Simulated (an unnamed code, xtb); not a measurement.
Pulling on the S1–S2 bond in S2 (multiplicity 3 held). Energies count from the point at 1.904 Å.


R- and RO- levels are restricted; in cc, def2 and unpolarised 6-31G sets they are followed outwards from rest. U- levels take the lowest unrestricted solution at each point, which mixes spins at long bonds. Active spaces are followed from rest. Levels need not reach the same state.

Frozen-core correlation.

Programs: unnamed code (Gaussian orbitals); xtb for the GFN methods. Each number belongs to the level named beside it. The GFN methods have no spin term and hold the electronic entropy of 300 K.

```tsv
level	energy at R = 7.615 Å (kcal/mol)
GFN2-xTB	113.34
RO-HF/cc-pV(D+d)Z	287.73
U-MP2/cc-pV(D+d)Z	105.56
U-SCS-MP2/cc-pV(D+d)Z	98.07
U-CCSD(T)/cc-pV(D+d)Z	93.64
CASSCF(12,8)/cc-pV(D+d)Z	?
SC-NEVPT2 on CASSCF(12,8)/cc-pV(D+d)Z	?
FIC-NEVPT4(SD) on CASSCF(12,8)/cc-pV(D+d)Z	84.77
FIC-MRCISD+Q on CASSCF(12,8)/cc-pV(D+d)Z	84.15
```

**Question.** Complete the blanks.

**Answer.** 
- CASSCF(12,8)/cc-pV(D+d)Z, energy at R = 7.615 Å (kcal/mol): 74.35
- SC-NEVPT2 on CASSCF(12,8)/cc-pV(D+d)Z, energy at R = 7.615 Å (kcal/mol): 87.27

Doubts at one or more of the structures used: a restricted determinant that unrestricted orbitals would lower (RO-HF/cc-pV(D+d)Z); a spin-contaminated determinant (U-MP2/cc-pV(D+d)Z, U-SCS-MP2/cc-pV(D+d)Z, U-CCSD(T)/cc-pV(D+d)Z); the program's own flag: large difference (U-CCSD(T)/cc-pV(D+d)Z).

The unnamed code is an electronic-structure program.
